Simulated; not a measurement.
Input file for the program: R-r2SCAN/def2-TZVPPD on H2S (SMILES S) with ghost functions. Files ending in .json are basis or fitting sets from the Basis Set Exchange.

Input:
```yaml
crystal:
  periodic: [false, false, false]
  atoms:
    - {symbol: S, position_ang: [0.13484031, -0.64872581, 3.37926159]}
    - {symbol: H, position_ang: [-0.00962753, 0.60133221, 3.84728323]}
    - {symbol: H, position_ang: [1.47484079, -0.58356720, 3.43146879]}
basis:
  gaussian:
    orbitals: def2-TZVPPD.json
    ghost_atoms:
      - {symbol: O, position_ang: [0.87780738, -0.37903569, -0.13047217]}
      - {symbol: C, position_ang: [-0.00268354, 0.32793359, 0.13379475]}
      - {symbol: O, position_ang: [-0.88200986, 1.04496805, 0.37377867]}
hamiltonian:
  xc: {name: r2SCAN}
scf: {lower_state_search: off}
```

Predict the final total energy.

-399.3751 hartree.
